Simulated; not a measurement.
Input file:

```yaml
crystal:
  periodic: [false, false, false]
  atoms:
    - {symbol: C, position_ang: [0.000000, 0.000000, 1.069273]}
    - {symbol: P, position_ang: [0.000000, 0.000000, -0.479383]}
    - {symbol: Ge, position_ang: [0.000000, 0.000000, -2.729648]}
    - {symbol: H, position_ang: [0.000000, 0.000000, 2.139758]}
basis:
  gaussian: {orbitals: def2-SVP}
hamiltonian: {xc: pbe}
correlation: {method: sc_nevpt2, electrons: outside_noble_gas, active_space: {window: {electrons: 2, orbitals: 2}}}
accuracy: high
scf: {lower_state_search: full}
```

```sh
$ dft run in.yaml --threads 1 --pin off --events-out ev --progress --plain --max-ram 2393MiB
```

Task: What does the program do with this input?

Result: Refused. The input was made wrong on purpose (active space on a functional), so the run isn't a sound calculation of what was asked.
```
Error: invalid value for `correlation.active_space`: it starts from restricted Hartree–Fock orbitals; set hamiltonian.xc: hf without magnetization.spin_polarized
```

Run time: the calculation behind this (4 atoms in its input) lasted 0.03 s of wall time on one thread of Arm Neoverse V2. The host was shared, and the program was a development build.
